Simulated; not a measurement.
**One arrangement of a pair**

The pair of H2S (SMILES S, atoms 1–3) and C3H9N (SMILES CN(C)C, atoms 4–16), both closed shells, in one local arrangement (a lower one may exist), relaxed at PBE0-D4/def2-TZVP:

```
16
angstrom
S 0.6612 -0.8869 -2.9359
H 0.3134 0.3075 -3.4371
H 0.3227 -0.5226 -1.6536
C 0.3062 1.3672 0.2965
N -0.0404 -0.0305 0.1765
C -1.4309 -0.2721 0.4871
C 0.8413 -0.8705 0.9549
H 1.3399 1.5192 -0.0212
H -0.3410 1.9655 -0.3484
H 0.2026 1.7409 1.3293
H -2.0658 0.3299 -0.1662
H -1.6789 -0.0249 1.5334
H -1.6699 -1.3239 0.3177
H 1.8745 -0.7140 0.6382
H 0.5902 -1.9209 0.7924
H 0.7749 -0.6638 2.0365
```

Computed with an electronic-structure code (basis: def2-TZVPPD, with def2-QZVPPD for the basis limit); correlated methods freeze the cores. B3LYP uses VWN-RPA correlation. Extrapolation: Hartree–Fock as exp(−7.88 √X), correlation as X^−2.97. Interaction energies count from these two fragments, frozen as in the pair, with the counterpoise correction; negative means bound.

Problem. What is the interaction energy by CCSD(T) at an estimated basis limit (MP2 extrapolated from triple and quadruple zeta, plus CCSD(T) − MP2 in triple zeta)? (Judge from chemistry; the value comes from the calculation.)

Solution. Computed: -5.14 kcal/mol. Hartree–Fock alone gives 0.28 kcal/mol at the basis limit, so without correlation the pair would not bind at this distance. It counts from the two fragments frozen as in the pair.

The same quantity by other methods in triple zeta, and each one's difference from that estimate:
```
   method  E_int (kcal/mol)  difference
   PBE-D4             -6.78       -1.64
revPBE-D4             -6.31       -1.17
  BLYP-D4             -5.91       -0.77
r2SCAN-D4             -6.22       -1.07
   B97M-V             -4.87        0.27
  PBE0-D4             -6.24       -1.10
 B3LYP-D4             -5.72       -0.58
 HSE06-D4             -6.21       -1.07
  wB97X-V             -4.90        0.24
  wB97M-V             -4.72        0.43
   B2PLYP             -3.93        1.21
       HF              0.27        5.41
      MP2             -5.52       -0.38
     CCSD             -3.62        1.52
  CCSD(T)             -4.50        0.64
```
Differences are method less estimate.

Problem. Which atoms make the shortest contact between the fragments?

Solution. H3 and N5, 1.93 Å apart.

Energy to bend the free fragments (PBE0-D4 minima) into their shapes in the pair, CCSD(T)/def2-TZVPPD: H2S 0.41 kcal/mol; C3H9N 0.04 kcal/mol. This must be added to the interaction energy to get the binding energy from relaxed fragments.

Basis-set superposition shift (counterpoise-corrected less uncorrected): CCSD(T) 0.98; MP2 0.97; HF 0.08; PBE0-D4 0.10; wB97M-V 0.12 kcal/mol.

No T1 diagnostic of these runs exceeds 0.011.

For scale, one of the runs: CCSD(T)/def2-TZVPPD, 386 basis functions (an equivalent command: `dft run in.yaml --threads 2 --backend cuda`). The run took 15 s on 2 CPU threads and a share of one NVIDIA H100 (shared host), with 0.87 GiB of host memory at its peak.
